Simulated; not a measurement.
Born–Oppenheimer molecular dynamics of CH3NSi (6 atoms, charge 0, multiplicity 1). It starts at the highest image of a converged band. Of that band: Neighbouring images differ by up to 1.7 eV, so the band resolves the path poorly. A vibrational analysis at the climbing image gives one clearly imaginary mode, 1595i cm⁻¹: a first-order saddle point.

Computed with an electronic-structure code, RKS PBE0-D4/STO-3G.

| Quantity | Value |
| --- | --- |
| ensemble | NVE (velocity Verlet) |
| time step | 0.5 fs |
| steps asked | 200 |
| starting velocities drawn for | 100 K |
| seed | 6463 |

Frames 5 fs apart, positions in Å, forces in eV/Å.

Velocities at 25 fs (Å/ps):

```
C 0.98 -12.07 6.06
N 1.52 8.88 -16.03
Si 2.41 0.04 3.16
H -112.02 31.07 92.41
H -11.84 -5.38 -16.22
H 23.85 -6.32 -13.65
```

```xyz
6
Properties=species:S:1:pos:R:3:forces:R:3 time_fs=25 energy_less_start_eV=-1.549 T=3092
C -1.136 -0.852 0.077 -1.57 0.62 0.13
N 0.189 -0.974 0.212 3.59 -0.86 3.56
Si 0.042 0.738 0.007 -0.92 1.20 -1.61
H 0.723 -1.442 1.060 -1.05 -0.57 -2.51
H 0.621 1.185 -1.240 0.24 -0.26 0.08
H 0.624 1.477 1.096 -0.29 -0.13 0.34
6
Properties=species:S:1:pos:R:3:forces:R:3 time_fs=30 energy_less_start_eV=-0.569 T=1198
C -1.149 -0.899 0.105 -1.21 2.78 -1.08
N 0.224 -0.951 0.170 1.03 -3.88 2.75
Si 0.049 0.746 0.014 -1.95 2.25 -1.46
H 0.163 -1.339 1.174 2.13 -0.88 -0.70
H 0.584 1.122 -1.283 0.22 -0.21 0.27
H 0.719 1.442 1.083 -0.22 -0.06 0.23
6
Properties=species:S:1:pos:R:3:forces:R:3 time_fs=35 energy_less_start_eV=-0.402 T=877
C -1.183 -0.893 0.114 2.06 2.81 -1.09
N 0.278 -0.986 0.173 -2.48 -2.72 1.20
Si 0.040 0.770 0.009 -1.81 -0.06 0.33
H 0.004 -1.445 1.125 2.16 -0.21 0.00
H 0.607 1.017 -1.282 0.40 0.14 -0.20
H 0.754 1.394 1.118 -0.33 0.05 -0.25
6
Properties=species:S:1:pos:R:3:forces:R:3 time_fs=40 energy_less_start_eV=-1.136 T=2295
C -1.178 -0.834 0.101 3.87 0.52 0.14
N 0.291 -1.063 0.195 -4.76 1.28 0.66
Si 0.016 0.794 0.004 0.01 -2.43 -1.11
H 0.337 -1.630 1.100 0.94 -0.12 -0.60
H 0.709 0.940 -1.288 -0.01 0.32 0.69
H 0.721 1.366 1.119 -0.06 0.43 0.22
6
Properties=species:S:1:pos:R:3:forces:R:3 time_fs=45 energy_less_start_eV=-1.411 T=2827
C -1.103 -0.768 0.092 0.98 -3.05 0.89
N 0.231 -1.122 0.234 -0.45 3.05 1.50
Si -0.007 0.799 -0.007 1.90 -1.31 -0.02
H 0.875 -1.800 0.867 -2.34 1.19 -2.03
H 0.824 0.936 -1.175 0.21 0.31 -0.16
H 0.658 1.413 1.144 -0.30 -0.19 -0.18
6
Properties=species:S:1:pos:R:3:forces:R:3 time_fs=50 energy_less_start_eV=-1.171 T=2363
C -1.018 -0.756 0.096 -6.82 -2.91 -0.51
N 0.165 -1.129 0.289 5.26 3.19 -0.04
Si -0.015 0.795 -0.020 2.25 1.23 -0.07
H 0.965 -1.786 0.300 -0.64 -0.88 0.30
H 0.974 0.993 -1.069 -0.18 -0.30 -0.02
H 0.540 1.427 1.153 0.13 -0.33 0.34
6
Properties=species:S:1:pos:R:3:forces:R:3 time_fs=55 energy_less_start_eV=-1.216 T=2450
C -1.051 -0.801 0.091 -4.18 -1.47 -0.89
N 0.186 -1.089 0.347 4.51 0.33 -2.57
Si -0.004 0.798 -0.033 1.41 0.28 1.09
H 0.762 -1.845 -0.258 -1.53 1.16 2.49
H 1.086 0.995 -0.980 -0.41 -0.17 -0.17
H 0.443 1.369 1.222 0.20 -0.13 0.04
6
Properties=species:S:1:pos:R:3:forces:R:3 time_fs=60 energy_less_start_eV=-0.837 T=1716
C -1.161 -0.872 0.072 3.22 1.29 0.61
N 0.267 -1.035 0.369 -4.47 1.21 -0.73
Si 0.017 0.803 -0.037 -0.44 -1.81 1.45
H 0.368 -1.778 -0.353 1.56 -1.19 -0.30
H 1.120 0.966 -0.940 0.00 0.40 -0.56
H 0.391 1.280 1.298 0.12 0.11 -0.47
6
Properties=species:S:1:pos:R:3:forces:R:3 time_fs=65 energy_less_start_eV=-0.153 T=398
C -1.217 -0.920 0.064 4.68 2.90 0.98
N 0.287 -0.973 0.369 -5.15 -3.27 -1.85
Si 0.036 0.794 -0.030 -1.02 -1.67 -0.60
H 0.245 -1.822 -0.357 1.81 1.17 1.05
H 1.124 1.017 -1.002 -0.64 0.32 0.23
H 0.376 1.225 1.295 0.32 0.54 0.21
6
Properties=species:S:1:pos:R:3:forces:R:3 time_fs=70 energy_less_start_eV=-1.307 T=2627
C -1.184 -0.912 0.073 3.02 2.39 0.36
N 0.220 -0.952 0.343 -3.10 -1.43 -1.44
Si 0.047 0.772 -0.025 -1.39 -0.31 1.44
H 0.550 -1.759 -0.217 1.50 -0.94 0.48
H 1.004 1.142 -1.041 -0.12 0.01 -0.23
H 0.426 1.283 1.297 0.08 0.28 -0.61
6
Properties=species:S:1:pos:R:3:forces:R:3 time_fs=75 energy_less_start_eV=-1.363 T=2736
C -1.105 -0.860 0.088 -6.49 0.35 -1.15
N 0.127 -0.970 0.286 11.46 -1.96 -0.55
Si 0.046 0.747 -0.010 -0.89 1.31 0.64
H 1.037 -1.690 0.160 -3.82 1.09 1.05
H 0.837 1.259 -1.119 -0.22 -0.68 -0.07
H 0.499 1.405 1.192 -0.04 -0.11 0.08
6
Properties=species:S:1:pos:R:3:forces:R:3 time_fs=80 energy_less_start_eV=-1.779 T=3539
C -1.125 -0.798 0.087 -2.10 -0.74 0.25
N 0.182 -1.011 0.221 1.66 3.18 -0.07
Si 0.037 0.732 0.009 -0.07 0.74 -1.18
H 0.882 -1.514 0.741 0.62 -2.51 0.47
H 0.629 1.236 -1.215 0.06 -0.43 0.07
H 0.564 1.508 1.097 -0.17 -0.23 0.45
```

Of the whole run (100 fs, mean temperature of the second half 1896 K): The conserved energy stayed within 0.82 meV per atom of its start (net change 0.14 meV per atom), so the integration is sound. The kinetic energy rose, since the run started high on the potential surface and went downhill. A run of 0.1 ps of so small a system gives no equilibrium averages. The orbitals stay closed-shell, which can raise the energy where a bond breaks towards radicals; this wasn't checked here. Limits of this set-up: minimal basis.

Run time: 2.4 min on 1 thread of Arm Neoverse V2, with other jobs on the host, peak memory 0.075 GiB.
